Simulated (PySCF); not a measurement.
C4H9O (charge -1).
Z-matrix (Å and degrees, PBE0-D3(BJ)/def2-SVP geometry), rows numbered from 1:
```
C 
C   1  1.5696
C   2  1.5693  1  106.47
C   2  1.5693  1  106.47  3  -113.35
O   2  1.3119  1  112.34  3   123.31
H   1  1.1099  2  115.83  3    56.74
H   1  1.1038  2  107.93  3   178.99
H   1  1.1039  2  107.97  3   -65.61
H   3  1.1099  2  115.89  1   -56.46
H   3  1.1038  2  107.95  1  -178.81
H   3  1.1038  2  107.90  1    65.85
H   4  1.1038  2  107.90  1   -66.04
H   4  1.1099  2  115.85  1    56.26
H   4  1.1039  2  108.00  1   178.58
```

The closed-shell ground state was solved at several levels (PySCF, density fitting, gas phase, non-relativistic). Where the HOMO energy is positive, the finite basis confines the outermost electrons. No diffuse functions stand in pcJ-1, pcSseg-1 and pcSseg-2, which bears on an anion's orbital energies.

```csv
level,basis functions,HOMO (eV),LUMO (eV),gap (eV)
CAM-B3LYP/def2-SVPD,175,-1.41,5.09,6.50
PBE0/pcSseg-1,130,0.49,5.79,5.30
wB97X-D/pcSseg-2,306,-1.79,6.02,7.81
```

Estimate the row for B3LYP/pcJ-1, a basis of 225 functions; the other rows only guide the guess.

HOMO 0.71 eV, LUMO 5.53 eV, gap 4.82 eV.

Over all these levels, which gives the widest orbital gap and which the narrowest?

wB97X-D/pcSseg-2 (range-separated hybrid) has the widest, 7.81 eV, and B3LYP/pcJ-1 (global hybrid, 20 % exact exchange) the narrowest, 4.82 eV. Functional and basis both differ between the two, so the spread mixes both effects.

Wall time of the runs with 14 atoms in the input: PBE0/pcSseg-1 NMR shielding, 6.4 s; B3LYP/pcJ-1 indirect spin-spin coupling, 13 s; TDDFT CAM-B3LYP/def2-SVPD, 21 s; wB97X-D/pcSseg-2 NMR shielding, 31 s. They ran on one thread of AMD EPYC 9R45. Each time covers all that its run computed. The hosts were shared, so the times are rough.
